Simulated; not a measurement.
Two isomers of C5H7N: A = `C=CC=CC=N`, B = `Cn1cccc1`.

Isolated molecules relaxed with PBE0-D4/def2-TZVP; ΔE leaves out vibrations. CBS: MP2 limit from def2 TZ/QZ plus the TZ coupled-cluster correction, frozen cores. DFT in def2-TZVPP. One conformer a species, not always the lowest.

(1) Which is lower in electronic energy at CCSD(T)/CBS, and by how much? (Best estimate.)

(2) Give E(B) − E(A) in kJ/mol with PBE-D4, MP2/def2-TZVPP, HF/def2-TZVPP, B2PLYP, r2SCAN-D4, CCSD(T)/def2-TZVPP, PBE0-D4. (An estimate is asked.)

Largest T1 diagnostic: 0.012.

Results:

(1) Computed: B, by 95.0 kJ/mol.

(2) The calculation gave: PBE-D4 -104.1, MP2/def2-TZVPP -125.5, HF/def2-TZVPP -67.0, B2PLYP -92.8, r2SCAN-D4 -102.8, CCSD(T)/def2-TZVPP -92.1, PBE0-D4 -118.8. None reverses the order clearly.

The D4 term adds −7.3 kJ/mol with B3LYP and −3.6 kJ/mol with PBE0; it sums over pairs of atoms, weighted by their polarisabilities, and B3LYP, whose exchange is more repulsive, gets the larger term. In def2-TZVPP, CCSD(T) changes the Hartree–Fock value by −25.1 kJ/mol (the triples alone add −1.3 kJ/mol) and MP2 changes it by −58.5 kJ/mol.

B3LYP here is the variant with VWN-RPA as its local correlation; programs differ in this.

Wall-clock times of runs on species here (13 atoms): PBE-D4/def2-TZVPP single point (2 runs), 2.9 to 3 s each; CCSD(T)/def2-TZVPP single point (2 runs), 4.8 to 4.9 min each. They ran on 4 threads of Arm Neoverse V1 or Arm Neoverse V2. The hosts were shared, so the times are rough. The program was a development build.
